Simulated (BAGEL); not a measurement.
**HF/STO-3G (density fitting with cc-pvqz-jkfit) run of C6H12 (methylcyclopentane)**

What is the vertical ionisation energy of C6H12 (methylcyclopentane) at HF/STO-3G (density fitting with cc-pvqz-jkfit)? 

Program for the calculation: BAGEL 1.2.2.

4 further runs of the same task are left out: 3 that didn't finish, 1 set aside as unsound or not needed.

## Step 1: The structure to begin with

C6H12 has 18 atoms, charge 0, and is taken as a singlet. As SMILES, `CC1CCCC1`. The coordinates come from a PBE0-D4/def2-TZVP relaxation. This is one conformer, not always the lowest.

Some bond lengths: C1–C2 1.514 Å, C2–C3 1.526 Å, C3–C4 1.532 Å, C4–C5 1.547 Å, C2–C6 1.526 Å, C5–C6 1.532 Å, C1–H7 1.095 Å, C1–H8 1.093 Å, C1–H9 1.093 Å, C2–H10 1.099 Å, C3–H11 1.097 Å, C3–H12 1.093 Å, C4–H13 1.093 Å, C4–H14 1.092 Å, C5–H15 1.093 Å, C5–H16 1.092 Å. Some angles: C1–C2–C3 114.7°, C1–C2–C6 114.6°, C3–C2–C6 101.9°, C2–C3–C4 104.7°, C3–C4–C5 105.6°, C4–C5–C6 105.6°, C2–C6–C5 104.8°, C1–C2–H10 109.0°, C3–C2–H10 108.1°, C6–C2–H10 108.1°.

## Step 2: A single-point energy at HF/STO-3G (density fitting with cc-pvqz-jkfit)

The input, calc.json:

```json
{ "bagel": [

{
  "title": "molecule",
  "basis": "sto-3g",
  "df_basis": "cc-pvqz-jkfit",
  "angstrom": true,
  "geometry": [
    { "atom": "C", "xyz": [       1.205820,      -1.782710,       0.205580 ] },
    { "atom": "C", "xyz": [       0.653600,      -0.373720,       0.264760 ] },
    { "atom": "C", "xyz": [       0.403000,       0.269490,      -1.096340 ] },
    { "atom": "C", "xyz": [      -0.490040,       1.477080,      -0.795690 ] },
    { "atom": "C", "xyz": [      -1.228180,       1.130880,       0.519190 ] },
    { "atom": "C", "xyz": [      -0.716550,      -0.254930,       0.926780 ] },
    { "atom": "H", "xyz": [       0.522920,      -2.439790,      -0.342380 ] },
    { "atom": "H", "xyz": [       2.174220,      -1.813190,      -0.300730 ] },
    { "atom": "H", "xyz": [       1.340610,      -2.203190,       1.205640 ] },
    { "atom": "H", "xyz": [       1.357520,       0.263110,       0.818890 ] },
    { "atom": "H", "xyz": [      -0.129480,      -0.450460,      -1.729510 ] },
    { "atom": "H", "xyz": [       1.323880,       0.537670,      -1.620070 ] },
    { "atom": "H", "xyz": [       0.118950,       2.374720,      -0.662600 ] },
    { "atom": "H", "xyz": [      -1.179770,       1.688420,      -1.615150 ] },
    { "atom": "H", "xyz": [      -0.991360,       1.866510,       1.291780 ] },
    { "atom": "H", "xyz": [      -2.313350,       1.144350,       0.400200 ] },
    { "atom": "H", "xyz": [      -0.682870,      -0.397360,       2.009730 ] },
    { "atom": "H", "xyz": [      -1.368930,      -1.036890,       0.519920 ] }
  ]
},

{ "title": "hf", "charge": 0 },

{ "title": "print", "file": "orbitals.molden", "orbitals": true }

]}
```

Run with:

```console
$ BAGEL_NUM_THREADS=1 BAGEL calc.json > calc.out
```

Log:

```text
* using 1 threads per process

  ===============================================================
  ===============================================================

  *** Geometry ***

  { "atom" : "C", "xyz" : [      2.278670,     -3.368834,      0.388490 ] },
  { "atom" : "C", "xyz" : [      1.235125,     -0.706228,      0.500324 ] },
  { "atom" : "C", "xyz" : [      0.761560,      0.509262,     -2.071782 ] },
  { "atom" : "C", "xyz" : [     -0.926041,      2.791277,     -1.503636 ] },
  { "atom" : "C", "xyz" : [     -2.320924,      2.137053,      0.981127 ] },
  { "atom" : "C", "xyz" : [     -1.354083,     -0.481748,      1.751360 ] },
  { "atom" : "H", "xyz" : [      0.988176,     -4.610535,     -0.647004 ] },
  { "atom" : "H", "xyz" : [      4.108680,     -3.426433,     -0.568297 ] },
  { "atom" : "H", "xyz" : [      2.533386,     -4.163426,      2.278329 ] },
  { "atom" : "H", "xyz" : [      2.565341,      0.497206,      1.547478 ] },
  { "atom" : "H", "xyz" : [     -0.244682,     -0.851246,     -3.268300 ] },
  { "atom" : "H", "xyz" : [      2.501771,      1.016049,     -3.061489 ] },
  { "atom" : "H", "xyz" : [      0.224783,      4.487570,     -1.252133 ] },
  { "atom" : "H", "xyz" : [     -2.229442,      3.190651,     -3.052191 ] },
  { "atom" : "H", "xyz" : [     -1.873399,      3.527193,      2.441110 ] },
  { "atom" : "H", "xyz" : [     -4.371598,      2.162508,      0.756268 ] },
  { "atom" : "H", "xyz" : [     -1.290437,     -0.750902,      3.797839 ] },
  { "atom" : "H", "xyz" : [     -2.586903,     -1.959438,      0.982506 ] },

  Number of auxiliary basis functions:     1248

  Since a DF basis is specified, we compute 2- and 3-index integrals:
    o Being stored without compression. Storage requirement is 0.018 GB

  Number of basis functions:       42
  Number of electrons      :       48

    * METHOD: MOLECULE                             2.29

  *** RHF ***

  === Nuclear Repulsion ===
   254.0673730286

      * DIIS with orbital gradients will be used.

  === RHF iteration (sto-3g) ===
      0       -231.43343226          0.00651080           0.14
      1       -231.46971923          0.00167524           0.14
      2       -231.47202836          0.00026610           0.14
      3       -231.47207642          0.00001327           0.14
      4       -231.47207654          0.00000298           0.14
      5       -231.47207655          0.00000024           0.14
      6       -231.47207655          0.00000005           0.14
      7       -231.47207655          0.00000001           0.14
      8       -231.47207655          0.00000000           0.14
    * SCF iteration converged.

    * Permanent dipole moment:
           (   -0.007593,    -0.005582,    -0.005699) a.u.

    * METHOD: HF                                   1.53

    * METHOD: PRINT                                0.01

  ===============================================================
```

Run time: 4.2 s. Hardware: 1 thread of Arm Neoverse V1, shared host; peak memory 0.15 GiB.

## Step 3: The doublet cation at the same level

The input, input.json:

```json
{ "bagel" : [

{
  "title" : "molecule",
  "basis" : "sto-3g",
  "df_basis" : "cc-pvqz-jkfit",
  "angstrom" : true,
  "geometry" : [
    { "atom" : "C", "xyz" : [       1.205820,      -1.782710,       0.205580 ] },
    { "atom" : "C", "xyz" : [       0.653600,      -0.373720,       0.264760 ] },
    { "atom" : "C", "xyz" : [       0.403000,       0.269490,      -1.096340 ] },
    { "atom" : "C", "xyz" : [      -0.490040,       1.477080,      -0.795690 ] },
    { "atom" : "C", "xyz" : [      -1.228180,       1.130880,       0.519190 ] },
    { "atom" : "C", "xyz" : [      -0.716550,      -0.254930,       0.926780 ] },
    { "atom" : "H", "xyz" : [       0.522920,      -2.439790,      -0.342380 ] },
    { "atom" : "H", "xyz" : [       2.174220,      -1.813190,      -0.300730 ] },
    { "atom" : "H", "xyz" : [       1.340610,      -2.203190,       1.205640 ] },
    { "atom" : "H", "xyz" : [       1.357520,       0.263110,       0.818890 ] },
    { "atom" : "H", "xyz" : [      -0.129480,      -0.450460,      -1.729510 ] },
    { "atom" : "H", "xyz" : [       1.323880,       0.537670,      -1.620070 ] },
    { "atom" : "H", "xyz" : [       0.118950,       2.374720,      -0.662600 ] },
    { "atom" : "H", "xyz" : [      -1.179770,       1.688420,      -1.615150 ] },
    { "atom" : "H", "xyz" : [      -0.991360,       1.866510,       1.291780 ] },
    { "atom" : "H", "xyz" : [      -2.313350,       1.144350,       0.400200 ] },
    { "atom" : "H", "xyz" : [      -0.682870,      -0.397360,       2.009730 ] },
    { "atom" : "H", "xyz" : [      -1.368930,      -1.036890,       0.519920 ] }
  ]
},

{ "title" : "uhf", "charge" : 1, "nopen" : 1 },

{ "title" : "print", "file" : "orbitals.molden", "orbitals" : true }

]}
```

Run with:

```console
$ BAGEL_NUM_THREADS=1 BAGEL input.json > input.out
```

Log:

```text
* using 1 threads per process

  ===============================================================
  ===============================================================

  *** Geometry ***

  { "atom" : "C", "xyz" : [      2.278670,     -3.368834,      0.388490 ] },
  { "atom" : "C", "xyz" : [      1.235125,     -0.706228,      0.500324 ] },
  { "atom" : "C", "xyz" : [      0.761560,      0.509262,     -2.071782 ] },
  { "atom" : "C", "xyz" : [     -0.926041,      2.791277,     -1.503636 ] },
  { "atom" : "C", "xyz" : [     -2.320924,      2.137053,      0.981127 ] },
  { "atom" : "C", "xyz" : [     -1.354083,     -0.481748,      1.751360 ] },
[... 10 lines of this table left out ...]
  { "atom" : "H", "xyz" : [     -1.290437,     -0.750902,      3.797839 ] },
  { "atom" : "H", "xyz" : [     -2.586903,     -1.959438,      0.982506 ] },

  Number of auxiliary basis functions:     1248

  Since a DF basis is specified, we compute 2- and 3-index integrals:
    o Being stored without compression. Storage requirement is 0.018 GB

  Number of basis functions:       42
  Number of electrons      :       48

    * METHOD: MOLECULE                             2.38

  *** Open-shell HF ***

  === Nuclear Repulsion ===
   254.0673730286

      * DIIS with orbital gradients will be used.

  === UHF iteration (sto-3g) ===
      0       -231.01571101          0.02198078           0.30
      1       -231.09800677          0.00677399           0.30
      2       -231.10638271          0.00271949           0.28
      3       -231.10807957          0.00129227           0.30
      4       -231.10938092          0.00082111           0.28
      5       -231.11024478          0.00048857           0.28
[... 44 lines of this table left out ...]
     50       -231.11093392          0.00000002           0.27
     51       -231.11093392          0.00000001           0.27
    * SCF iteration converged.

    * S^2 (UHF) is 0.7593

    * Permanent dipole moment:
           (   -0.338790,     0.360275,    -0.096684) a.u.

    * METHOD: UHF                                 14.78

    * METHOD: PRINT                                0.01

  ===============================================================
```

Run time: 17 s. Hardware: 1 thread of Arm Neoverse V1, shared host; peak memory 0.15 GiB.

## Step 4: Results

Level: HF/STO-3G (density fitting with cc-pvqz-jkfit).

```
                                          quantity          value
                       singlet C6H12: total energy  -231.47208 Eh
                      singlet C6H12: dipole moment         0.03 D
                        singlet C6H12: HOMO energy      -10.95 eV
                        singlet C6H12: LUMO energy       15.12 eV
                      singlet C6H12: HOMO–LUMO gap       26.07 eV
                      doublet cation: total energy  -231.11093 Eh
                              doublet cation: ⟨S²⟩          0.759
vertical ionisation energy (to the doublet cation)       9.827 eV
```

**Reading.** Removing an electron at fixed nuclei costs 9.83 eV (948 kJ/mol). −ε(HOMO) before ionisation, 10.95 eV, is 1.12 eV above this ionisation energy. In a minimal basis such a difference can be off by several eV, whatever the method.
